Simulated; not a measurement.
Ta2Ge: from a trial structure to a relaxed crystal

These are results of DFT PBE, scalar-relativistic, plane waves, PAW, not measurements. Cutoff 420 eV, Γ-centred k mesh, Gaussian smearing, no spin polarisation in the final step.

Ta2Ge was placed on the cubic Laves (C15) structure type (Fd-3m, No. 227), with Ge in place of Mg, Ta in place of Cu, at a guessed volume.

```
Ta Ge
1.0
     0.00000    3.72157    3.72157
     3.72157    0.00000    3.72157
     3.72157    3.72157    0.00000
Ta Ge
4 2
Direct
  0.62500 0.62500 0.62500
  0.12500 0.62500 0.62500
  0.62500 0.62500 0.12500
  0.62500 0.12500 0.62500
  0.00000 0.00000 0.00000
  0.25000 0.25000 0.25000
```

Cell and atoms relax at zero pressure; the relaxation can't lower the symmetry of the start. After a coarse first stage the cell is made exact in the group found at 0.06 Å.

Formation energies are uncorrected and refer to the elements' standard structures at the same level.

(1) What does it relax into?

(2) What are its volume, energy, density and gap?

Results:

(1) It keeps Fd-3m (No. 227). The result has the cubic Laves (C15) structure. Conventional cell: a = 7.730 Å. Ta is coordinated by 6 Ta at 2.73 Å and 6 Ge at 3.20 Å; around Ge lie 12 Ta at 3.20 Å and 4 Ge at 3.35 Å.

```
Ta Ge
1.0
     0.00000    3.86482    3.86482
     3.86482    0.00000    3.86482
     3.86482    3.86482    0.00000
Ta Ge
4 2
Direct
  0.62500 0.62500 0.62500
  0.12500 0.62500 0.62500
  0.62500 0.62500 0.12500
  0.62500 0.12500 0.62500
  0.00000 0.00000 0.00000
  0.25000 0.25000 0.25000
```

(2) The volume per atom is 19.24 Å³ and the density is 12.50 g/cm³. The energy over the elements is 0.52 eV/atom and the gap on the 8×8×8 mesh is 0 eV (a metal).

The final run used a 8×8×8 mesh on its 6-atom cell and 0.10 eV smearing. The k mesh leaves about 4 meV/atom of noise in metals. Spin–orbit coupling is left out. A later test with randomly moved atoms lowered the energy by 587 meV/atom on a coarse mesh, so it isn't stable against such moves and is likely a saddle point held by symmetry. 

Cost: 5 runs of about 20 core-minutes in all, on Arm Neoverse V1 (shared hosts).